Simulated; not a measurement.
in.yaml

```yaml
crystal:
  periodic: [false, false, false]
  atoms:
    - {symbol: O, position_ang: [0.084376, 0.005225, 1.688598]}
    - {symbol: Si, position_ang: [-0.080498, 0.013599, 0.188591]}
    - {symbol: P, position_ang: [-0.003878, -0.018825, -1.877189]}
basis:
  gaussian: {orbitals: cc-pVDZ}
magnetization: {spin_polarized: true, initial_magnetization: 1}
correlation: {method: ccsd, electrons: valence}
scf: {lower_state_search: light}
output: {forces: true}
```

```sh
$ dft run in.yaml --threads 1 --pin off --events-out ev --progress --plain --max-ram 2393MiB
```

The program prints:

```
506 factors; integrals over basis functions are off by at most 7.0e-4 eV
mean field evaluation 1: about -19165.5536 eV, gradient 3.0e1 eV
mean field evaluation 2: about -19165.5906 eV, gradient 3.0e1 eV
mean field evaluation 4: about -19169.7168 eV, gradient 2.2e0 eV
mean field evaluation 8: about -19169.7837 eV, gradient 2.5e-1 eV
mean field evaluation 16: about -19169.7864 eV, gradient 2.7e-6 eV
mean field evaluation 32: about -19169.7864 eV, gradient 7.6e-3 eV
mean field evaluation 64: about -19169.7855 eV, gradient 5.3e-6 eV
mean field evaluation 96: about -19169.7857 eV, gradient 1.1e-2 eV
mean field evaluation 128: about -19169.7862 eV, gradient 1.2e-1 eV
mean field evaluation 160: about -19168.9538 eV, gradient 9.1e0 eV
...
cycle  11  -10.42954370 eV  change   -1.1e-8 eV  update   2.0e-8
cycle  12  -10.42954371 eV  change   -4.7e-9 eV  update   1.7e-8
cycle  13  -10.42954371 eV  change   -4.2e-9 eV  update   1.6e-8
cycle   1  -10.42954363 eV  update   1.0e-7
cycle   2  -10.42954366 eV  change   -3.4e-8 eV  update   3.2e-8
cycle   3  -10.42954365 eV  change    1.3e-8 eV  update   1.3e-8
cycle   4  -10.42954365 eV  change   -4.2e-9 eV  update   6.6e-9
cycle   5  -10.42954365 eV  change    2.5e-9 eV  update   3.3e-9
cycle   6  -10.42954365 eV  change   -1.6e-9 eV  update   1.7e-9
the calculation of the forces begins
mean field evaluation 1120: about -19169.7164 eV, gradient 3.1e-1 eV
Total energy: -19180.21591916 eV, -704.8599342120 hartree
Atom 0 at     0.084376     0.005225     1.688598 Å, force     0.037757     0.015889     2.067744 eV/Å
Atom 1 at    -0.080498     0.013599     0.188591 Å, force     0.078824    -0.026907    -1.500672 eV/Å
Atom 2 at    -0.003878    -0.018825    -1.877189 Å, force    -0.116582     0.011018    -0.567071 eV/Å
Dipole moment:    -0.093824     0.009964    -0.350256 e Å
```

Forces (eV/Å):
```
O    0.038  0.016  2.068
Si   0.079 -0.027 -1.501
P   -0.117  0.011 -0.567
```

Ran on 1 thread of Arm Neoverse V1, shared host: 25 s wall, 0.17 GiB peak host memory.
